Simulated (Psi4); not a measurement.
# CH3Cl (chloromethane): B97-3c/def2-mTZVP (density fitting, force field UFF)

Wanted: a structure relaxation of CH3Cl (chloromethane). The job is set up through a Python script.

Program for the calculation: Psi4 1.11.

## Step 1: The molecule

CH3Cl: 5 atoms, total charge 0, spin state singlet. As SMILES, `CCl`. Geometry: embedded from SMILES. The run starts from this shape.

Bond lengths: C1–Cl2 1.778 Å, C1–H3 1.109 Å, C1–H4 1.109 Å, C1–H5 1.109 Å. Angles: Cl2–C1–H3 109.5°, Cl2–C1–H4 109.5°, Cl2–C1–H5 109.5°, H3–C1–H4 109.5°, H3–C1–H5 109.5°, H4–C1–H5 109.5°.

## Step 2: A structure relaxation at B97-3c/def2-mTZVP (density fitting, force field UFF)

run.py

```python
import psi4
from rdkit import Chem
from rdkit.Chem import AllChem

psi4.set_memory('1600 MB')
psi4.set_num_threads(1)
psi4.core.set_output_file('run.log', False)

rd = Chem.AddHs(Chem.MolFromSmiles('CCl'))
AllChem.EmbedMolecule(rd, randomSeed=437)
AllChem.UFFOptimizeMolecule(rd, maxIters=2000)
atoms = '\n'.join(Chem.MolToXYZBlock(rd).splitlines()[2:])
m = psi4.geometry('0 1\n' + atoms + '\nsymmetry c1')

psi4.set_options(dict(geom_maxiter=60))

e, wfn = psi4.optimize('B97-3C', return_wfn=True)
print(f'total energy {e:.8f} hartree = {e * 27.211386:.5f} eV')
m.save_xyz_file('final.xyz', False)
for k, v in sorted(psi4.core.scalar_variables().items()):
    print(f'{k:45s} {v:18.10f}')
```

Started as:

```console
$ python run.py
```

run.log:

```text
gradient() will perform analytic gradient computation.

   => Loading Basis Set <=

    Name: DEF2-MTZVP
    Role: ORBITAL
    Keyword: BASIS

   => B973C: Empirical Dispersion <=

        s6 =       1.000000
        s8 =       1.500000
        a1 =       0.370000
        a2 =       4.100000
        s9 =       1.000000

         ---------------------------------------------------------
                                   SCF
                              RKS Reference
                        1 Threads,   1525 MiB Core
         ---------------------------------------------------------

  ==> Geometry <==

    Molecular point group: c1
    Full point group: C1

    Geometry (in Angstrom), charge = 0, multiplicity = 1:

[... 142 lines left out ...]
   @DF-RKS iter   8:  -500.03411264958487   -3.51335e-08   4.86053e-07 DIIS
[... 191 lines left out ...]
	   Step    Total Energy     Delta E     Max Force     RMS Force      Max Disp      RMS Disp   ~
[... 164 lines left out ...]
    DFT Exchange-Correlation Energy =     -34.6964172359536107
[... 216 lines left out ...]
   @DF-RKS iter   5:  -500.03543920688406   -3.43058e-08   2.38108e-07 DIIS
[... 140 lines left out ...]
	   Step    Total Energy     Delta E     Max Force     RMS Force      Max Disp      RMS Disp
[... 133 lines left out ...]
    Empirical Dispersion Energy =          -0.0141960741795099
[... 216 lines left out ...]
   @DF-RKS iter   6:  -500.03548252016532   -1.93268e-12   1.02787e-08 DIIS
[... 161 lines left out ...]
	  Convergence Criteria     1.00e-06 *    3.00e-04 *             o    1.20e-03 *             o
[... 4 lines left out ...]
Next Geometry in Ang
	Fragment 1 (Ang)

	    C  -1.2398548411  -0.0447435322  -0.0029162865
	   Cl   0.5621583521   0.0202741259   0.0013355681
	    H  -1.5606700555  -0.6058355035  -0.8719490253
	    H  -1.5674593562  -0.5341949414   0.9059709393
	    H  -1.6194498716   0.9687085239  -0.0451941799

    Final optimized geometry and variables:
    Molecular point group: c1
    Full point group: C1

    Geometry (in Angstrom), charge = 0, multiplicity = 1:

    C           -1.239808271512    -0.044745169572    -0.002915515310
    CL           0.562289173751     0.020292970540     0.001322122277
    H           -1.560723411998    -0.605837725607    -0.871921476752
    H           -1.567544412679    -0.534190850648     0.905945694046
    H           -1.619488849774     0.968689448015    -0.045183808548

[set-up sections that repeat, and orbital energies of the middle runs, are left out above]
```

On the terminal:

```text
Some dependencies such as QCElemental have not yet finished migration to pydantic v2. If issues are encountered please downgrade pydantic or upgrade QCElemental as appropriate
	Previous geometry is closer to target in internal coordinates, so using that one.

	Best geometry has RMS(Delta(q)) = 1.75e-06

Optimizer: Optimization complete!
total energy -500.03548252 hartree = -13606.65853 eV
B973C DISPERSION CORRECTION ENERGY                 -0.0054416451
CURRENT ENERGY                                   -500.0354825202
CURRENT REFERENCE ENERGY                         -500.0354825202
DD SOLVATION ENERGY                                 0.0000000000
DFT FUNCTIONAL TOTAL ENERGY                      -500.0212870945
DFT TOTAL ENERGY                                 -500.0354825202
DFT VV10 ENERGY                                     0.0000000000
DFT XC ENERGY                                     -34.6945122018
DISPERSION CORRECTION ENERGY                       -0.0054416451
GRID ELECTRONS ALPHA                               13.0000013528
GRID ELECTRONS BETA                                13.0000013528
GRID ELECTRONS TOTAL                               26.0000027056
NUCLEAR REPULSION ENERGY                           50.9613193983
ONE-ELECTRON ENERGY                              -789.8645011294
OPTIMIZATION ITERATIONS                             5.0000000000
PCM POLARIZATION ENERGY                             0.0000000000
PE ENERGY                                           0.0000000000
SCF ITERATION ENERGY                             -500.0354825202
SCF ITERATIONS                                      7.0000000000
SCF TOTAL ENERGY                                 -500.0354825202
TWO-ELECTRON ENERGY                               273.5764068383
XC GRID RADIAL POINTS                              75.0000000000
XC GRID SPHERICAL POINTS                          302.0000000000
XC GRID TOTAL POINTS                           108169.0000000000
```

Run time: 16 s. Hardware: 1 thread of Intel Xeon Platinum 8488C (Sapphire Rapids), shared host; peak memory 0.44 GiB.

Steps, from the record of the run:

| step | energy from the first frame kept (eV) | largest force (eV/Å) |
| --- | --- | --- |
| 0 | 0.0000 | 1.2317 |
| 1 | -0.0344 | 0.3880 |
| 2 | -0.0361 | 0.2022 |
| 3 | -0.0372 | 0.0251 |
| 4 | -0.0373 | 0.0025 |

After the run. Bond lengths: C1–Cl2 1.803 Å, C1–H3 1.083 Å, C1–H4 1.083 Å, C1–H5 1.083 Å. Angles: Cl2–C1–H3 108.5°, Cl2–C1–H4 108.5°, Cl2–C1–H5 108.5°, H3–C1–H4 110.5°, H3–C1–H5 110.5°, H4–C1–H5 110.5°.

## Step 3: Summary of results


| quantity | value |
| --- | --- |
| total energy at the end | -500.03548 Eh |
| dipole moment | 2.08 D |
| HOMO energy | -6.99 eV |
| LUMO energy | -0.27 eV |
| HOMO–LUMO gap | 6.73 eV |

**Reading.** At the final geometry: Bond lengths: C1–Cl2 1.803 Å, C1–H3 1.083 Å, C1–H4 1.083 Å, C1–H5 1.083 Å. Angles: Cl2–C1–H3 108.5°, Cl2–C1–H4 108.5°, Cl2–C1–H5 108.5°, H3–C1–H4 110.5°, H3–C1–H5 110.5°, H4–C1–H5 110.5°. The optimisation took 5 steps and changed the energy by -0.037 eV.
